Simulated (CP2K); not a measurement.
# MgHClO (SMILES [OH][Mg][Cl]) at GFN2-xTB

What is the energy difference between two shapes of MgHClO at GFN2-xTB? 

Program for the calculation: CP2K 2026.2.

4 further runs of the same task are left out: 2 that didn't finish, 2 set aside as unsound or not needed.

## 1. The system as given

The species is MgHClO (4 atoms), meant as a singlet with charge 0. SMILES: `[OH][Mg][Cl]`. Geometry: a GFN2-xTB relaxation, a rough one for these elements and not checked as a minimum.

Bond lengths: O1–Mg2 1.700 Å, Mg2–Cl3 2.109 Å, O1–H4 0.950 Å. Angles: O1–Mg2–Cl3 151.9°, Mg2–O1–H4 145.6°.

## 2. A single-point energy at GFN2-xTB

job.inp

```
&force_eval
   method Quickstep
   &dft
      &qs
         method XTB
         eps_default 1.0E-10
         &xtb
            gfn_type TBLITE
            &tblite
               method GFN2
            &end tblite
            check_atomic_charges F
         &end xtb
      &end qs
      &poisson
         periodic NONE
         poisson_solver ANALYTIC
      &end poisson
      &scf
         scf_guess ATOMIC
         eps_scf 1.0E-06
         max_scf 150
         added_mos 8
         &diagonalization
            algorithm STANDARD
         &end diagonalization
         &mixing
            method DIRECT_P_MIXING
            alpha 0.4
         &end mixing
         &smear ON
            method FERMI_DIRAC
            electronic_temperature [K] 300
         &end smear
      &end scf
      &print
         &moments
            periodic F
            reference COM
            max_moment 1
         &end moments
         &mo ON
            energies T
            occupation_numbers T
            ndigits 6
            &each
               qs_scf 0
            &end each
            add_last NUMERIC
         &end mo
         &hirshfeld OFF
         &end hirshfeld
      &end print
   &end dft
   ! atoms, cell and kinds
   &subsys
      ! box in angstrom
      &cell
         abc 13.7 15.9 13.4
         periodic NONE
      &end cell
      &coord
         UNIT bohr
         O     -0.5825648     1.9399361    -0.9451654
         Mg     0.8832958    -0.8720897    -0.4319347
         Cl     1.4862318    -4.1843828     1.7018496
         H     -1.7869439     3.1165174    -0.3247494
      &end coord
      &topology
         &center_coordinates
         &end center_coordinates
      &end topology
   &end subsys
&end force_eval

&global
   project_name job
   run_type ENERGY
   print_level MEDIUM
&end global
```

Started as:

```
$ OMP_NUM_THREADS=1 cp2k.psmp -i job.inp -o job.out
```

Output:

```text
CP2K| version string:                                       CP2K version 2026.2
[...]
 GLOBAL| Method name                                                        CP2K
[...]
 GLOBAL| Run type                                                         ENERGY
[...]
                             - Atoms:                                          4
[...]
                             - Spherical basis functions:                     23
[...]
 Number of electrons:                                                         16
[...]
  *** SCF run converged in    24 steps ***
[...]
  Fermi energy:                                                -0.36677490371841
[...]
 TB_DIPOLE| Moment [Debye]         -0.33320721       0.86331673      -0.29254227
 TB_DIPOLE| Derivative [a.u.]       0.00000000       0.00000000       0.00000000
[...]
 ENERGY| Total FORCE_EVAL ( QS ) energy [hartree]             -9.728327291249068
[...]
```

Run time: 0.28 s. Hardware: 1 thread of Arm Neoverse V1, shared host.

## 3. The distorted shape, same level

mol.inp

```
&FORCE_EVAL
  METHOD QUICKSTEP
  &DFT
    &QS
      METHOD XTB
      EPS_DEFAULT 1.0E-10
      &XTB
        GFN_TYPE TBLITE
        &TBLITE
          METHOD GFN2
        &END TBLITE
        CHECK_ATOMIC_CHARGES F
      &END XTB
    &END QS
    &POISSON
      PERIODIC NONE
      POISSON_SOLVER ANALYTIC
    &END POISSON
    &SCF
      SCF_GUESS ATOMIC
      EPS_SCF 1.0E-06
      MAX_SCF 150
      ADDED_MOS 8
      &DIAGONALIZATION
        ALGORITHM STANDARD
      &END DIAGONALIZATION
      &MIXING
        METHOD DIRECT_P_MIXING
        ALPHA 0.4
      &END MIXING
      &SMEAR ON
        METHOD FERMI_DIRAC
        ELECTRONIC_TEMPERATURE [K] 300
      &END SMEAR
    &END SCF
    &PRINT
      &MOMENTS
        PERIODIC F
        REFERENCE COM
        MAX_MOMENT 1
      &END MOMENTS
      &MO ON
        ENERGIES T
        OCCUPATION_NUMBERS T
        NDIGITS 6
        &EACH
          QS_SCF 0
        &END EACH
        ADD_LAST NUMERIC
      &END MO
      &HIRSHFELD OFF
      &END HIRSHFELD
    &END PRINT
  &END DFT
  &SUBSYS
    &CELL
      ABC 13.7 15.9 13.4
      PERIODIC NONE
    &END CELL
    &COORD
      UNIT bohr
      O     -0.5712907     1.9252454    -0.9664211
      Mg     0.8622537    -0.8830596    -0.4143225
      Cl     1.4815717    -4.2213515     1.7076510
      H     -1.7785611     3.1131877    -0.2817922
    &END COORD
    &TOPOLOGY
      &CENTER_COORDINATES
      &END CENTER_COORDINATES
    &END TOPOLOGY
  &END SUBSYS
&END FORCE_EVAL

&GLOBAL
  PROJECT mol
  RUN_TYPE ENERGY
  PRINT_LEVEL MEDIUM
&END GLOBAL
```

Started as:

```
$ OMP_NUM_THREADS=1 cp2k.psmp -i mol.inp > mol.out 2>&1
```

Output:

```text
CP2K| version string:                                       CP2K version 2026.2
[...]
 GLOBAL| Method name                                                        CP2K
[...]
 GLOBAL| Run type                                                         ENERGY
[...]
                             - Atoms:                                          4
[...]
                             - Spherical basis functions:                     23
[...]
 Number of electrons:                                                         16
[...]
  *** SCF run converged in    25 steps ***
[...]
  Fermi energy:                                                -0.36677625645680
[...]
 TB_DIPOLE| Moment [Debye]         -0.38229775       0.95313558      -0.24556619
 TB_DIPOLE| Derivative [a.u.]       0.00000000       0.00000000       0.00000000
[...]
 ENERGY| Total FORCE_EVAL ( QS ) energy [hartree]             -9.728029434073770
[...]
```

Wall time 0.28 s (1 thread of Arm Neoverse V1, shared host).

## 4. Outcome

At GFN2-xTB:

| quantity | value |
| --- | --- |
| first shape: total energy | -9.72833 Eh |
| first shape: dipole moment (from atomic charges alone) | 0.97 D |
| first shape: HOMO energy | -11.65 eV |
| first shape: LUMO energy | -9.08 eV |
| first shape: HOMO–LUMO gap | 2.57 eV |
| distorted shape: total energy | -9.72803 Eh |
| distorted shape: dipole moment (from atomic charges alone) | 1.06 D |
| distorted shape: HOMO energy | -11.66 eV |
| distorted shape: LUMO energy | -9.08 eV |
| distorted shape: HOMO–LUMO gap | 2.57 eV |
| energy change with the atoms displaced | 0.008 eV |

**Reading.** With the atoms displaced the energy rises by 0.01 eV (0.2 kcal/mol). The dipole (first shape) comes from point charges on the atoms alone, without atomic dipoles, so it is partial. The dipole (distorted shape) comes from point charges on the atoms alone, without atomic dipoles, so it is partial.
